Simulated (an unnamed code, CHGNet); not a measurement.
For chalcopyrite AgInSe2, the machine-learned potential CHGNet 0.3.0 (trained on PBE and PBE+U data) gives:

- lattice parameter a = 6.218 Å
- lattice parameter c = 11.989 Å

### Question
What does r²SCAN (unnamed code, PAW) give for the same quantities?

### Answer

- lattice constant a: 6.148 Å (shrinks by 1.1 %)
- lattice parameter c: 11.884 Å (shrinks by 0.9 %)

Changes are worked out from the printed values.

Unless a cell is named, each level is at its own relaxed cell (CHGNet 0.3.0 28.97, r²SCAN 28.08 Å³/atom).

Caveats: the relaxation could not lower the start's symmetry, so the cell can be a saddle point above a distorted one (CHGNet 0.3.0). The unnamed code's density-functional and Hartree–Fock values are scalar-relativistic unless marked +SOC, with PAW data made under PBE.
